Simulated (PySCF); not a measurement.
Identify the unknown among the candidates.

All candidates are C5H8S.

| technique | computed result |
| --- | --- |
| UV, strongest line | among the 8 lowest singlet transitions: S6 at 6.50 eV (191 nm, f = 0.395) [TDDFT CAM-B3LYP/def2-SVPD] |
| Polarisability | 86.0 au [CAM-B3LYP/def2-SVPD] |
| Dipole | 2.21 D [CAM-B3LYP/def2-SVPD] |
| Rotational structure | rotational constants A, B, C: 4.748, 1.575, 1.284 GHz [GFN2-xTB] |
| Triplet | lowest triplet excitation (Tamm–Dancoff): 1.91 eV [TDA CAM-B3LYP/def2-SVPD] |
| UV, first state | lowest singlet excitation: 2.25 eV (551 nm, f = 0.000) [TDDFT CAM-B3LYP/def2-SVPD] |

Electronic properties: PySCF, gas phase, density fitting. Levels stand in brackets. One conformer (not necessarily the lowest) at the GFN2-xTB geometry, without solvent, vibrations or thermal averaging.

Question: Which candidate is it?
A. `CCC(C)=C=S`
B. `C1=CSCCC1`
C. `C=C1CC(S)C1`
D. `C#CCSCC`

Answer: A. It is `CCC(C)=C=S`. Numbering: `[CH3:1][CH2:2][C:3]([CH3:4])=[C:5]=[S:6]`. Its formula, C5H8S, gives 2 degrees of unsaturation: 0 rings and 2 π bonds in the structure found. S1 is mainly HOMO→LUMO (weight 0.99); the largest Löwdin shares of the orbital it empties are 0.43 on the sulfur bonded to C, 0.23 on the outer carbon of cumulated double bonds and 0.20 on the central carbon of cumulated double bonds, of the orbital it fills 0.42 on the sulfur bonded to C, 0.39 on the central carbon of cumulated double bonds, 0.07 on the outer carbon of cumulated double bonds and 0.04 on a methyl carbon. The optimised geometry has point group C1 and is an asymmetric top.

The others, at the same levels:
- `C1=CSCCC1` fails: its computed lowest singlet excitation is 5.22 eV (237 nm, f = 0.032) (against 2.25 eV), lowest triplet excitation (Tamm–Dancoff) is 3.84 eV (against 1.91 eV) and strongest line among the 8 lowest singlet transitions is S3 at 5.80 eV (214 nm, f = 0.088) (against S6 at 6.50 eV).
- `C=C1CC(S)C1` fails: its computed lowest singlet excitation is 5.50 eV (225 nm, f = 0.005) (against 2.25 eV), lowest triplet excitation (Tamm–Dancoff) is 4.26 eV (against 1.91 eV) and strongest line among the 8 lowest singlet transitions is S4 at 6.83 eV (182 nm, f = 0.298) (against S6 at 6.50 eV).
- `C#CCSCC` fails: its computed lowest singlet excitation is 5.28 eV (235 nm, f = 0.003) (against 2.25 eV), lowest triplet excitation (Tamm–Dancoff) is 4.74 eV (against 1.91 eV) and static isotropic polarisability is 79.2 au (against 86.0 au).

Each candidate is one conformer, not necessarily the lowest. Dipoles, sizes and rotational constants follow the conformer. The torsions of the flexible species, by atom-mapped SMILES:
- `[CH3:1][CH2:2][C:3]([CH3:4])=[C:5]=[S:6]`: C1–C2–C3–C4 -81°
- `[CH2:1]=[C:2]1[CH2:3][CH:4]([SH:5])[CH2:6]1`: H–S5–C4–C3 -52°
- `[CH:1]#[C:2][CH2:3][S:4][CH2:5][CH3:6]`: C2–C3–S4–C5 -57°, C3–S4–C5–C6 -74°

Time and hardware: 4 timed runs behind this (TDDFT CAM-B3LYP/def2-SVPD; inputs of 14 atoms) took 29 to 92 s of wall time each, on one thread of Intel Xeon Platinum 8488C or Intel Xeon at 2.5 GHz (where recorded). Some hosts were shared, so the times are rough.
